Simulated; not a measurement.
Input file for the program: R-wB97M-V/def2-TZVPPD on C2H4 (SMILES C=C) with ghost functions. Files ending in .json are basis or fitting sets from the Basis Set Exchange.

Input:
```yaml
crystal:
  periodic: [false, false, false]
  atoms:
    - {symbol: C, position_ang: [-0.31493955, -0.58443855, 2.81457201]}
    - {symbol: C, position_ang: [0.31338685, 0.58295074, 2.86477569]}
    - {symbol: H, position_ang: [-1.39442967, -0.65328000, 2.87638722]}
    - {symbol: H, position_ang: [0.22484403, -1.51824693, 2.71351758]}
    - {symbol: H, position_ang: [1.39300471, 0.65215899, 2.80695520]}
    - {symbol: H, position_ang: [-0.22673489, 1.51626397, 2.96956049]}
basis:
  gaussian:
    orbitals: def2-TZVPPD.json
    ghost_atoms:
      - {symbol: O, position_ang: [0.13675347, 0.07344211, -0.50661807]}
      - {symbol: H, position_ang: [-0.67679926, 0.52212721, -0.75763626]}
      - {symbol: H, position_ang: [0.11647602, 0.04017528, 0.45891257]}
hamiltonian:
  xc: {name: wB97M-V}
scf: {lower_state_search: off}
```

Give the final energy of this run.

-78.5683 hartree.

How many basis functions does it have, and what does it roughly cost on one machine?

216 functions; around 5 core-seconds (rough).
